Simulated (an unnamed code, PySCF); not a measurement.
Species: antimony atom, Sb, net charge 0, quartet state.

Total electronic energies in hartree. Correlated levels leave the core frozen unless marked. Open shells are spin-unrestricted. Spin-orbit coupling is left out. Frozen are the shells of the preceding noble gas and the d and f shells that filled before the atom's block. In def2 rows, elements after Kr have scalar-relativistic effective core potentials. STO-3G rows are all-electron and non-relativistic. CBS marks a two-point X^-3 extrapolation of the correlation energy; Hartree-Fock from the larger set.

| level | program | energy (Eh) |
|---|---|---|
| HF/def2-SVP | unnamed code | -239.27335 |
| M06-L/def2-TZVPD | PySCF | -240.36608 |
| B97M-V/def2-TZVPD | unnamed code | -240.20435 |
| BHLYP/def2-TZVPD | unnamed code | -240.15433 |
| r2SCANh/def2-TZVPD | unnamed code | -240.29965 |
| r2SCAN0/def2-TZVPD | unnamed code | -240.28390 |
| PBE-QIDH/def2-TZVPD | unnamed code | -239.94312 |
| MP2/def2-QZVPP | unnamed code | -239.34404 |
| RI-MP2/def2-QZVPPD | unnamed code | -239.34405 |
| SCS-MP2/STO-3G | unnamed code | -6251.36246 |
| SCS-MP2/def2-QZVPPD | unnamed code | -239.34231 |
| CCSD(T)/def2-QZVPP | unnamed code | -239.35812 |
| CCSD(T)/def2-QZVPPD | unnamed code | -239.35813 |
| CCSD(T)/CBS(def2-TZVPP,def2-QZVPP) | unnamed code | -239.3616 |
| CCSD(T)/CBS(def2-TZVPPD,def2-QZVPPD) | unnamed code | -239.3615 |

Totals of different functionals don't rank their quality; only differences between species are comparable.

The unnamed code is a program for electronic structure.
